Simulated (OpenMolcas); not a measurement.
**NO2 (nitrogen dioxide): a chain of runs**

Wanted: the energy (ROHF/STO-3G), then a single-point energy (FCI/STO-3G) of NO2 (nitrogen dioxide). 

The results are computed with OpenMolcas 26.06.

1 further run of the same task is left out (for a known fault of the program).

## (1) The structure to begin with

The species is NO2 (3 atoms), meant as a doublet with charge 0. SMILES: `[O]N=O`. The N2–O3 distance was set to 2.066 Å, away from the relaxed value. At this shape a bond of the SMILES string is far longer than usual.

Bond lengths: O1–N2 1.181 Å. A long bond or contact: N2–O3 2.066 Å.

## (2) The energy at ROHF/STO-3G (run 1)

Input file step1.inp:

```
>>> EXPORT MOLCAS_PRINT=2

&GATEWAY
 BasLib=$CurrDir
 Coord
 3
 angstrom
 O       -0.018851      -1.924270      -0.212816
 N       -0.468421      -0.840260      -0.344166
 O        0.046180       1.100790       0.141070
 Basis=STO-3G
 Group=NoSym

&SEWARD

&SCF
 UHF
 Spin=2
 PrOrbitals=1 1

&RASSCF
 FileOrb=$Project.UnaOrb
 Spin=2
 Nactel=1 0 0
 Inactive=11
 Ras2=1
 OutOrbitals=Canonical
 OrbListing=Nothing
```

The basis set STO-3G is read from a file made from the Basis Set Exchange's data (not shown).

Command:

```sh
$ export MOLCAS_MEM=1860
$ pymolcas step1.inp > step1.log
```

Log:

```text
--- Start Module: gateway ---

                                              &GATEWAY

                       available to each process: 1.9 GB of memory, 1 thread

 Basis Set     1 Label: O.STO-3G
 Basis set is read from library:.
 basistype.tbl is not found

 Basis Set     2 Label: N.STO-3G
 Basis set is read from library:.
 basistype.tbl is not found

 Basis Set     3 Label: O.STO-3G
 Basis set is read from library:.
 basistype.tbl is not found

++    Symmetry information:
      ---------------------

                    Character Table for C1

                             E
                    a        1  x, y, xy, Rz, z, xz, Ry, yz, Rx, I
--

++    Basis set information:
      ----------------------

      Basis set label: O.STO-3G.........

      Electronic valence basis set:
      ------------------
      Associated Effective Charge   8.000000 au
      Associated Actual Charge      8.000000 au
      Nuclear Model: Point charge

      Shell  nPrim  nBasis  Cartesian Spherical Contaminant
         s       6       2        X
         p       3       1        X

      Basis set label: N.STO-3G.........

      Electronic valence basis set:
      ------------------
      Associated Effective Charge   7.000000 au
      Associated Actual Charge      7.000000 au
      Nuclear Model: Point charge

      Shell  nPrim  nBasis  Cartesian Spherical Contaminant
         s       6       2        X
         p       3       1        X

      Basis set label: O.STO-3G.........

      Electronic valence basis set:
      ------------------
      Associated Effective Charge   8.000000 au
      Associated Actual Charge      8.000000 au
      Nuclear Model: Point charge

      Shell  nPrim  nBasis  Cartesian Spherical Contaminant
         s       6       2        X
         p       3       1        X
--

++    Molecular structure info:
      -------------------------

                    ************************************************
                    **** Cartesian Coordinates / bohr, angstrom ****
                    ************************************************

     Center  Label                x              y              z                     x              y              z
        1      O1              -0.035623      -3.636343      -0.402164             -0.018851      -1.924270      -0.212816
        2      N2              -0.885187      -1.587861      -0.650379             -0.468421      -0.840260      -0.344166
        3      O3               0.087268       2.080192       0.266584              0.046180       1.100790       0.141070

                    ***************************************
                    *    InterNuclear Distances / bohr    *
                    ***************************************

               1 O1            2 N2            3 O3
    1 O1       0.000000
    2 N2       2.231513        0.000000
    3 O3       5.756830        3.903985        0.000000

                    *******************************************
                    *    InterNuclear Distances / angstrom    *
                    *******************************************

               1 O1            2 N2            3 O3
    1 O1       0.000000
    2 N2       1.180866        0.000000
    3 O3       3.046383        2.065900        0.000000
--

            Nuclear Potential Energy             50.55662935 au

--- Stop Module: gateway /rc=_RC_ALL_IS_WELL_ ---

--- Start Module: seward ---

                                              &SEWARD

                       available to each process: 1.9 GB of memory, 1 thread

               SEWARD will generate:
                  Multipole Moment integrals up to order  2
                  Kinetic Energy integrals
                  Nuclear Attraction integrals (point charge)
                  One-Electron Hamiltonian integrals
                  Velocity integrals
                  Orbital angular momentum around ( -0.2515  -1.0246  -0.2452 )
                  Velocity quadrupole around ( -0.2515  -1.0246  -0.2452 )
                  Two-Electron Repulsion integrals

                   Integrals are discarded if absolute value <: 1.00E-14
                   Integral cutoff threshold is set to       <: 1.00E-16

            Nuclear Potential Energy             50.55662935 au

      Basis set specifications :
      Symmetry species         a
      Basis functions           15

--- Stop Module: seward /rc=_RC_ALL_IS_WELL_ ---

--- Start Module: scf ---

                                                &SCF

                       available to each process: 1.9 GB of memory, 1 thread

++    Input section:
      --------------

      Header of the integral files:

      Cartesian coordinates in angstrom:
      -----------------------------------------------------
      No.  Label        X            Y            Z
      -----------------------------------------------------
       1   O1        -0.01885100  -1.92427000  -0.21281600
       2   N2        -0.46842100  -0.84026000  -0.34416600
       3   O3         0.04618000   1.10079000   0.14107000
      -----------------------------------------------------
      Nuclear repulsion energy =   50.55662935
--

++    Orbital specifications:
      -----------------------

      Symmetry species               1
                                     a
      Frozen orbitals                0
      Occupied orbitals alpha       12
      Occupied orbitals beta        11
      Secondary orbitals alpha       3
      Secondary orbitals beta        4
      Deleted orbitals               0
      Total number of orbitals      15
      Number of basis functions     15
--

      Molecular charge                           0.000

[... 23 lines left out ...]
++ Convergence information
                               UHF SCF        iterations: Energy and convergence statistics
[... 38 lines left out ...]
       Convergence after  42 Iterations
[... 3 lines left out ...]
 *                                             SCF/KS-DFT Program, Final results                                             *
 *                                                       Final Results                                                       *
[... 73 lines left out ...]
      Title: Natural orbitals
[... 18 lines left out ...]
      Dipole Moment (debye):
[... 33 lines left out ...]
      Nuclear repulsion energy =   50.55662935
[... 15 lines left out ...]
++    Orbital specifications:
      -----------------------

      Symmetry species                           1
                                                 a
      Frozen orbitals                            0
      Inactive orbitals                         11
      Active orbitals                            1
      RAS1 orbitals                              0
      RAS2 orbitals                              1
      RAS3 orbitals                              0
      Secondary orbitals                         3
      Deleted orbitals                           0
      Number of basis functions                 15
--

++    CI expansion specifications:
      ----------------------------

      Number of CSFs                             1
      Number of determinants                     1
      Number of root(s) required                 1
      Root chosen for geometry opt.              1
      CI root used                               1

      highest root included in the CI            1
      max. size of the explicit Hamiltonian      1
--

++    Optimization specifications:
      ----------------------------

      RASSCF algorithm: Conventional
      Maximum number of macro iterations       200
      Maximum number of SX iterations          100
      Threshold for RASSCF energy            1.000E-08
      Threshold for max MO rotation          1.000E-01
      Threshold for max BLB element          1.000E-04
      Level shift parameter                  5.000E-01
      Make Quasi-Newton update
--

      The MO-coefficients are taken from the file:
      step1.UnaOrb
      Title:UHF natural orbitals

      Total molecular charge    0.00

      ************************************************************************************************************************
      *                                            Wave function control section                                             *
      ************************************************************************************************************************

                                         RASSCF iterations: Energy and convergence statistics
                                         ----------------------------------------------------

          iter iter root      energy       change     param      element    value   shift minimum  type update hh:mm:ss
 Nr of preliminary CI iterations:   1
        1   1    6    1  -201.14813302    0.00E+00   2.32E-02    6  13 1  4.92E-02*  0.35   0.00    SX    NO    0:00:00
        2   1    6    1  -201.15181491   -3.68E-03* -1.54E-02    6  13 1  3.20E-02*  0.33   0.00    SX    NO    0:00:00
        3   1    6    1  -201.15301832   -1.20E-03* -1.03E-02    6  13 1  2.14E-02*  0.33   0.00    SX    NO    0:00:00
[... 12 lines of this table left out ...]
       16   1    3    1  -201.15401517   -2.64E-09  -1.44E-05    8  14 1  1.77E-05   0.33   1.30    QN   YES    0:00:00
      Convergence after 16 iterations
       17   1    3    1  -201.15401517   -4.60E-10  -1.44E-05    8  14 1  7.54E-06   0.33   1.30    QN   YES    0:00:00

      ************************************************************************************************************************
                                                      Wave function printout:
                       occupation of active orbitals, and spin coupling of open shells (u,d: Spin up or down)
      ************************************************************************************************************************

      Note: transformation to natural orbitals
      has been made, which may change the order of the CSFs.

      printout of CI-coefficients larger than  0.05 for root  1
      energy=    -201.154015
      conf/sym  1     Coeff  Weight
             1  u   1.00000 1.00000

      Natural orbitals and occupation numbers for root  1
      sym 1:   1.000000

      ************************************************************************************************************************
      *                                                    Final results                                                     *
      ************************************************************************************************************************

++    Final optimization conditions:
      ------------------------------

      Average CI energy                            -201.15401517
      RASSCF energy for state  1                   -201.15401517
      Super-CI energy                                -0.00000000
      RASSCF energy change                           -0.00000000
      Max change in MO coefficients               1.271E-05
      Max non-diagonal density matrix element    -1.442E-05
      Maximum BLB matrix element                  7.537E-06
      (orbital pair   8,  14 in symmetry   1)
      Norm of electronic gradient            1.067E-05
--

      Final state energy(ies):
      ------------------------

::    RASSCF root number  1 Total energy:   -201.15401517
      Von Neumann Entropy (Root   1) =  0.50000

      Mulliken population analysis for root number:  1
      -----------------------------------------------

++    Molecular charges:
      ------------------

      Mulliken charges per centre
      ---------------------------

                O1      N2      O3
      Total    8.0494  6.8907  8.0599

      N-E     -0.0494  0.1093 -0.0599

      Total electronic charge=   23.000000

      Total            charge=   -0.000000
--

      Expectation values of various properties for root number:  1
      -----------------------------------------------------------

++    Molecular properties:
      ---------------------

      Charge (e):
                      =   -0.0000
      Dipole Moment (debye):
      Origin of the operator (angstrom)=   -0.1331   -0.5422   -0.1297
                   X=  2.4590E-01               Y= -7.2649E-01               Z=  5.7787E-02           Total=  7.6915E-01
      Quadrupole Moment (debye*angstrom):
      Origin of the operator (angstrom)=   -0.1331   -0.5422   -0.1297
                  XX= -1.3642E+01              XY=  2.7622E-01              XZ= -2.9596E-01              YY= -1.5365E+01
                  YZ= -9.3169E-02              ZZ= -1.3218E+01
      In traceless form (debye*angstrom)
                  XX=  6.4935E-01              XY=  4.1433E-01              XZ= -4.4394E-01              YY= -1.9347E+00
                  YZ= -1.3975E-01              ZZ=  1.2853E+00
--

      Mulliken spin population analysis for root number:  1
      ---------------------------------------------------

++    Molecular charges:
      ------------------

      Mulliken spin population per centre
      ---------------------------

                O1      N2      O3
      Total    0.0007  0.0011  0.9983

      Total electronic spin=    1.000000
--

      Canonical orbitals are written to the RASORB file
      Natural orbitals for root   1 are written to the RASORB.1 file
      Spin density orbitals for root   1 are written to the SPDORB.1 file

--- Stop Module: rasscf /rc=_RC_ALL_IS_WELL_ ---
--- Module rasscf spent 1 second ---

.##################.
.# Happy landing! #.
.##################.

    Timing: Wall=4.24 User=3.45 System=0.77
```

Wall time 4.8 s (1 thread of Arm Neoverse N1, shared host); peak memory 0.37 GiB.

[end of part 1 of 2]
